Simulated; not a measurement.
**WCH₃SOF, singlet: from triple and quadruple zeta to the limit**

| atom | x (Å) | y (Å) | z (Å) |
| --- | --- | --- | --- |
| C | -0.9139 | -0.2152 | 0.5748 |
| W | 0.8258 | 0.0993 | -0.5416 |
| O | 2.0299 | -0.5888 | 0.4289 |
| F | 0.6655 | -0.6508 | -2.2425 |
| S | 1.0724 | 2.2155 | -0.5303 |
| H | -0.8313 | 0.1891 | 1.5951 |
| H | -1.0742 | -1.3065 | 0.6426 |
| H | -1.7743 | 0.2574 | 0.0731 |

RHF determinant, valence electrons correlated, core potentials past Kr. Energies in eV.

| set | X | functions | Hartree–Fock | MP2 correlation | CCSD(T) correlation | time |
| --- | --- | --- | --- | --- | --- | --- |
| def2-TZVPP | 3 | 233 | -18451.2005 | -30.4511 | -31.4250 | 5.5 s on 1 × NVIDIA H100 80GB HBM3 with 1 thread of AMD EPYC 7R13 Processor (Zen 3) (shared host) |
| def2-QZVPP | 4 | 412 | -18451.8056 | -32.5977 | -33.4475 | 17 s on 1 × NVIDIA H100 80GB HBM3 with 1 thread of AMD EPYC 7R13 Processor (Zen 3), with other jobs on the host |

Hartree–Fock is taken to follow E(X) = E∞ + A·exp(−7.88·√X), correlation E(X) = E∞ + B·X^−2.97.

Cautions: no spin-orbit coupling; outer-core shells of the metal frozen.

Problem. Work out the CCSD(T) energy at the limit, and how far the shortcut misses it that extrapolates MP2 and adds CCSD(T) minus MP2 from the smaller set.

Solution. Hartree–Fock: E∞ = E4 + 0.1377·(E4 − E3) = -18451.8890. Correlation: E∞ = E4 + 0.7407·(E4 − E3) = -34.9457 for CCSD(T) and -34.1878 for MP2. The limit is -18486.8346 eV, 1.582 eV below def2-QZVPP. The shortcut gives a correlation energy of -34.1878 + (-0.9738) = -35.1617, 216 meV lower than the direct value.

Past Ne part of the Hartree–Fock step between the two sets comes from the cores, which don't follow the formula, so the 83 meV that it adds to the total can overshoot; that part largely cancels in differences.

The exponents were fitted on light atoms, and def2 sets of heavy atoms don't grow evenly, so the limit is rough here.
